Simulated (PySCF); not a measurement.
An unknown is described by computed data only.

Elements present: C, F and H. Monoisotopic mass: 70.0219 u.

- 1H NMR: chemical shifts (computed TMS as zero) by class: 6.24 (1 H), 3.72 (1 H), 3.62 (1 H) ppm [GIAO CAM-B3LYP/pcSseg-2]
- Dipole: 1.60 D [PBE0/def2-SVPD]
- Triplet: lowest triplet excitation (Tamm–Dancoff): 3.51 eV [TDA PBE0/def2-SVPD]
- Rotational structure: rotational constants A, B, C: 13.502, 3.899, 3.025 GHz [PBE0-D3(BJ)/def2-SVP]
- NMR, other nuclei: isotropic shieldings of nuclei other than C and H, by class: 300 (1 F) ppm [GIAO CAM-B3LYP/pcSseg-2]
- 13C NMR: chemical shifts (computed TMS as zero) by class: 166.9 (1 C), 135.6 (1 C), 110.0 (1 C), 62.8 (1 C) ppm [GIAO CAM-B3LYP/pcSseg-2]

The electronic properties come from PySCF, for the isolated species, density fitting. Levels stand in brackets. Geometry: PBE0-D3(BJ)/def2-SVP; no solvent, vibrations or thermal averaging. NMR values are class means; diastereotopic atoms form classes of their own.

Question: Which formula fits the mass and the elements?

Answer: C4H3F (calculated 70.0219). No other formula that holds each of these elements comes within 0.0003 u with a fitting electron parity and a possible valence count.

Question: Give a SMILES that accounts for the data.

Answer: Numbering: `[CH2:1]=[C:2]1[CH:3]=[C:4]1[F:5]`. Its formula, C4H3F, gives 3 degrees of unsaturation: 1 ring and 2 π bonds in the structure found. 4 carbons fall into 4 classes; from least to most shielded: vinylic C–F carbon [C4] (166.9 ppm), fully substituted alkene carbon [C2] (135.6 ppm), alkene CH carbon [C3] (110.0 ppm), terminal =CH2 carbon [C1] (62.8 ppm). Hydrogen classes from least to most shielded: 1 H on an alkene CH carbon, C3 (6.24 ppm), 1 H on a terminal =CH2 carbon, C1 (3.72 ppm), 1 H on a terminal =CH2 carbon, C1 (3.62 ppm). The other shieldings belong to: 300 ppm, vinyl fluorine [F5]. The optimised geometry has point group Cs and is an asymmetric top. Structure: `C=C1C=C1F`. Computed isomers that give other values at the same levels: `FC=C1C=C1` (rotational constant A: 20.901 GHz; this holds for the one conformer computed). The assignments are read from this structure; whether some other isomer fits the data as well wasn't checked.

Wall times with 8 atoms in the input: TDDFT PBE0/def2-SVPD, 22 s; CAM-B3LYP/pcSseg-2 NMR shielding, 27 s; PBE0-D3(BJ)/def2-SVP geometry optimisation (2 runs), 24 to 35 s each. They ran on one thread of Intel Xeon Platinum 8259CL (where recorded). This isn't a like-for-like benchmark. Some hosts were shared with other jobs.
